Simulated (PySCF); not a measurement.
# C2H2S (SMILES C=C=S): levels of theory compared

Wanted: a comparison of 6 runs (B3LYP/6-31G*, BLYP/def2-TZVP, M06-L/def2-TZVP, PBE0/def2-TZVP, SVWN5/def2-TZVP, CCSD(T)/def2-TZVP) of C2H2S. The job is set up through a Python script.

The results are computed with PySCF 2.14.0.

2 further runs of the same task are left out: 2 set aside as unsound or not needed.

## 1. The molecule

C2H2S: 5 atoms, total charge 0, spin state singlet. As SMILES, `C=C=S`. The C1–H5 distance was set to 1.625 Å, away from the relaxed value. At this shape a bond of the SMILES string is far longer than usual.

Bond lengths: C1–C2 1.303 Å, C2–S3 1.551 Å, C1–H4 1.084 Å. Angles: C1–C2–S3 180.0°, C2–C1–H4 120.5°. A long bond or contact: C1–H5 1.625 Å.

## 2. A single-point energy at B3LYP/6-31G(d) (spherical functions) (run 1)

The input, mol.xyz:

```xyz
5

C      0.480232     0.108238    -0.297227
C     -0.688568     0.639888    -0.519317
S     -2.079718     1.272588    -0.783567
H      1.331982     0.374118    -0.912167
H      0.684170    -0.964520     0.906870
```

The input, calc.py:

```python
from pyscf import gto, dft

mol = gto.Mole()
mol.atom = 'mol.xyz'
mol.spin = 0
mol.verbose = 3
mol.max_memory = 1860
mol.charge = 0
mol.basis = '6-31g*'
mol.build()

ks = dft.RKS(mol)
ks.xc = 'b3lyp'
ks.conv_tol = 1e-10
ks.grids.level = 5
ks.kernel()
if not ks.converged:
    ks = ks.newton().run(ks.mo_coeff, ks.mo_occ)

energy = ks.e_tot
print(f'total energy: {energy:.8f} hartree')
```

The run is started by

```bash
$ OMP_NUM_THREADS=1 python calc.py
```

The program printed:

```text
converged SCF energy = -475.47152774665
total energy: -475.47152775 hartree
```

Wall time 6 s (1 thread of Arm Neoverse V2, shared host); peak memory 0.28 GiB.

## 3. The energy at BLYP/def2-TZVP (run 2)

The input, input.py:

```python
from pyscf import gto, dft

mol = gto.Mole()
mol.atom = '''
C        0.480232       0.108238      -0.297227
C       -0.688568       0.639888      -0.519317
S       -2.079718       1.272588      -0.783567
H        1.331982       0.374118      -0.912167
H        0.684170      -0.964520       0.906870
'''
mol.verbose = 3
mol.max_memory = 1860
mol.charge = 0
mol.basis = 'def2-tzvp'
mol.spin = 0
mol.build()

myscf = dft.RKS(mol, xc='blyp')
myscf.conv_tol = 1e-10
myscf.grids.level = 5
myscf.kernel()
if not myscf.converged:
    myscf = myscf.newton().run(myscf.mo_coeff, myscf.mo_occ)

energy = myscf.e_tot
print('E = %.10f Eh' % energy)
```

The run is started by

```bash
$ OMP_NUM_THREADS=1 python input.py
```

The program printed:

```text
converged SCF energy = -475.502000718613
E = -475.5020007186 Eh
```

Wall time 15 s (1 thread of Arm Neoverse V2, shared host); peak memory 0.57 GiB.

Runs 3 to 5 aren't shown in full; the table further down has their settings and results.

## 4. A single-point energy at CCSD(T)/def2-TZVP (run 6)

The input, input.xyz:

```xyz
5
C2H2S
C      0.480232     0.108238    -0.297227
C     -0.688568     0.639888    -0.519317
S     -2.079718     1.272588    -0.783567
H      1.331982     0.374118    -0.912167
H      0.684170    -0.964520     0.906870
```

The input, input.py:

```python
from pyscf import gto, cc

system = gto.M(
    atom='input.xyz',
    spin=0,
    basis='def2-tzvp',
    max_memory=1860,
    charge=0,
    verbose=3,
)

mf = system.RHF()
mf.conv_tol = 1e-10
mf.kernel()
if not mf.converged:
    mf = mf.newton().run(mf.mo_coeff, mf.mo_occ)

mycc = cc.CCSD(mf, frozen=7)
mycc.kernel()
e_t = mycc.ccsd_t()
etot = mycc.e_tot + e_t
print('E = %.10f Eh' % etot)
```

The run is started by

```bash
$ OMP_NUM_THREADS=1 python input.py
```

The program printed:

```text
converged SCF energy = -474.325032968448
E(CCSD) = -474.8336719427321  E_corr = -0.5086389742838843
CCSD(T) correction = -0.0304966049103212
E = -474.8641685476 Eh
```

Run time: 47 s. Hardware: 1 thread of Arm Neoverse V2, shared host; peak memory 0.83 GiB.

## 5. All runs side by side

| run | level | integration grid | frozen core orbitals | energy (Eh) | dipole moment (D) of the reference | HOMO energy (eV) | LUMO energy (eV) | wall time |
| --- | --- | --- | --- | --- | --- | --- | --- | --- |
| 1 | B3LYP/6-31G* (spherical functions) | 5 | – | -475.471528 | 1.23 | -6.21 | -2.85 | 6 s |
| 2 | BLYP/def2-TZVP | 5 | – | -475.502001 | 0.83 | -5.40 | -3.60 | 15 s |
| 3 | M06-L/def2-TZVP | 5 | – | -475.504611 | 1.00 | -5.64 | -3.53 | 37 s |
| 4 | PBE0/def2-TZVP | 5 | – | -475.279459 | 1.07 | -6.62 | -2.86 | 16 s |
| 5 | SVWN5/def2-TZVP | 5 | – | -473.442307 | 1.04 | -5.66 | -3.83 | 11 s |
| 6 | CCSD(T)/def2-TZVP | – | 7 | -474.864169 | 1.39 | -9.02 | 0.67 | 47 s |

## 6. Outcome

| quantity | value |
| --- | --- |
| run 6: total energy | -474.86417 Eh |
| run 6: dipole moment (Hartree–Fock density) | 1.39 D |
| run 6: HOMO energy (Hartree–Fock orbitals) | -9.02 eV |
| run 6: LUMO energy (Hartree–Fock orbitals) | 0.67 eV |
| run 6: HOMO–LUMO gap (Hartree–Fock orbitals) | 9.68 eV |
| run 6: correlation energy (7 core orbitals frozen) | -539.1 mEh |
| run 6: (T) correction | -30.50 mEh |
| run 6: T1 diagnostic | 0.018 |

What this shows: Over runs 1, 2, 3, 4, 5 the dipole moment (its size) runs from 0.83 D (BLYP/def2-TZVP) to 1.23 D (B3LYP/6-31G*). The two ends differ in method and basis. Over runs 1, 2, 3, 4, 5 the HOMO–LUMO gap runs from 1.79 eV (BLYP/def2-TZVP) to 3.76 eV (PBE0/def2-TZVP). Totals of different functionals can't be ranked against each other. All runs together took 2.2 min, the longest 47 s.
